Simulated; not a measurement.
We consider bcc Ba, described by PBE (plane waves, PAW).

Numerical settings: plane-wave cutoff 520 eV, 18×18×18 k mesh, Fermi–Dirac smearing of 0.035 eV width, scalar-relativistic PAW data made under PBE.

Computed at the level's own relaxed cell; the cell printed here is the starting one, before relaxation.

```
Ba
1.0
   -2.51000     2.51000     2.51000
    2.51000    -2.51000     2.51000
    2.51000     2.51000    -2.51000
Ba
1
Direct
  0.00000   0.00000   0.00000
```

Question: Give the elastic tensor (Voigt notation, GPa, ions relaxed, in the Cartesian axes of the cell as printed).

Answer: 
```
   11.9     7.3     7.3     0.0     0.0     0.0
    7.3    11.9     7.3     0.0     0.0     0.0
    7.3     7.3    11.9     0.0     0.0     0.0
    0.0     0.0     0.0    10.4     0.0     0.0
    0.0     0.0     0.0     0.0    10.4     0.0
    0.0     0.0     0.0     0.0     0.0    10.4
```

The computed numbers hold no vibrational or temperature effects.

The program is a quantum-chemistry and plane-wave code.
